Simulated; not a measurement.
## Which is lower?

The two ends of one reaction step of C$_{3}$H$_{6}$F$_{2}$, singlet (PBE0-D4/def2-TZVP).

A:

F1  (-1.810, 0.921, 1.523)
C2  (0.623, -0.232, 0.140)
C3  (-0.290, -1.132, -0.621)
H4  (1.169, -0.636, 0.989)
C5  (0.830, 1.036, -0.184)
F6  (1.675, 1.813, 0.497)
H7  (0.363, 1.557, -1.013)
H8  (-0.978, 0.798, 1.121)
H9  (-0.782, -0.605, -1.440)
H10  (0.265, -1.974, -1.041)
H11  (-1.065, -1.546, 0.029)
(Å)

B:

```
atom    x (Å)    y (Å)    z (Å)
  F1  -0.8395  -0.0062   1.5591
  C2   0.0847  -0.1870   0.5393
  C3  -0.5222  -1.0701  -0.5224
  H4   0.9633  -0.6597   0.9924
  C5   0.4747   1.1623   0.0010
  F6   1.1885   1.8753   0.9380
  H7   1.1011   1.0422  -0.8888
  H8  -0.4214   1.7353  -0.2573
  H9  -1.3725  -0.5770  -0.9994
 H10   0.2159  -1.3154  -1.2888
 H11  -0.8724  -1.9999  -0.0732
```

Computed with an electronic-structure code (basis: def2-TZVPP); correlated methods freeze the cores. B3LYP uses VWN-RPA correlation.

(1) Which structure is lower at CCSD(T), and by how much? (To be estimated.)

T1 diagnostic: at most 0.011.

Results:

(1) By the calculation: B, by 0.460 eV (electronic energy, against the other). By their contacts, A is a complex of C₃H₅F (CC=CF) + HF and B is C₃H₆F₂ (CC(F)CF).

All methods give the same order:

```tsv
method	E(B) − E(A) (eV)
SPW92	-0.601
PBE-D4	-0.407
BLYP-D4	-0.304
r2SCAN-D4	-0.520
B97M-V	-0.537
PBE0-D4	-0.537
B3LYP-D4	-0.427
r2SCAN0-D4	-0.591
BHLYP-D4	-0.586
CAM-B3LYP-D4	-0.558
wB97X-V	-0.650
wB97M-V	-0.530
B2PLYP	-0.443
PBE-QIDH	-0.582
RPA on PBE	-0.526
HF	-0.640
MP2	-0.422
CCSD	-0.509
CCSD(T)	-0.460
```

For scale, one of the runs: CCSD(T)/def2-TZVPP, 239 basis functions (an equivalent command: `dft run in.yaml --threads 4`). The run took 74 s on 4 CPU threads (shared host), with 5 GiB of host memory at its peak.
